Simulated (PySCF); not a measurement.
Method: B3LYP-D3(BJ)/def2-TZVP (PySCF). Isolated molecules, 0 K electronic values unless said otherwise. B3LYP has the VWN-RPA correlation part, as in Gaussian. 

Reference species (SMILES): `C#CCC` (neutral, multiplicity 1).

```yaml
dipole_moment: 0.83 D
HOMO–LUMO gap: 8.10 eV
HOMO: -7.44 eV
```

Changed species: `CC1C=C1`.

Question: Predict the effect on the dipole moment, HOMO–LUMO gap and HOMO.

Answer: the dipole moment decreases by 0.47 D, to 0.36 D; the HOMO–LUMO gap falls by 1.22 eV, to 6.88 eV; the HOMO rises by 0.43 eV, to -7.01 eV.
